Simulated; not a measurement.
The input, for the program:

```yaml
crystal:
  periodic: [false, false, false]
  atoms:
    - {symbol: Ga, position_ang: [0.000000, -0.007350, 0.271916]}
    - {symbol: Be, position_ang: [0.000000, -0.206182, -2.013349]}
    - {symbol: H, position_ang: [0.000000, 2.351963, -0.807746]}
basis:
  gaussian: {orbitals: STO-3G}
magnetization: {spin_polarized: true, initial_magnetization: 0}
hamiltonian: {xc: hf}
accuracy: high
scf: {lower_state_search: off}
output: {orbitals: {seedname: orbitals}}
```

```sh
$ dft run in.yaml --threads 1 --pin off --events-out ev --progress --plain --max-ram 2393MiB
```

Output:

```
these checks for a lower state are left out or cut short: stability, starts, cluster_reference, orbital_swaps, neighbouring_geometries, increment
321 factors; integrals over basis functions are off by at most 7.7e-9 eV
mean field evaluation 1: about -52122.8608 eV, gradient 1.0e1 eV
mean field evaluation 2: about -52122.8887 eV, gradient 1.0e1 eV
mean field evaluation 4: about -52125.3312 eV, gradient 1.4e0 eV
mean field evaluation 8: about -52125.4186 eV, gradient 8.8e-1 eV
mean field evaluation 16: about -52125.9086 eV, gradient 1.2e-4 eV
mean field evaluation 32: about -52132.5979 eV, gradient 2.6e-6 eV
mean field -52132.59787880 eV, -1915.8376353020 hartree, gradient 2.0e-8 eV, S^2 2.635038; 0 other end points of the search recorded, 0 dependent functions left out
reference -52132.59787880 eV, -1915.8376353020 hartree; 18, 18 occupied and 6, 6 virtual orbitals, 321 factors
Total energy: -52132.59787880 eV, -1915.8376353020 hartree
Checks for a lower state left out: stability, starts, cluster_reference, orbital_swaps, neighbouring_geometries, increment
```

Ran on 1 thread of Arm Neoverse V2, shared host: 0.3 s wall, 0.16 GiB peak host memory.
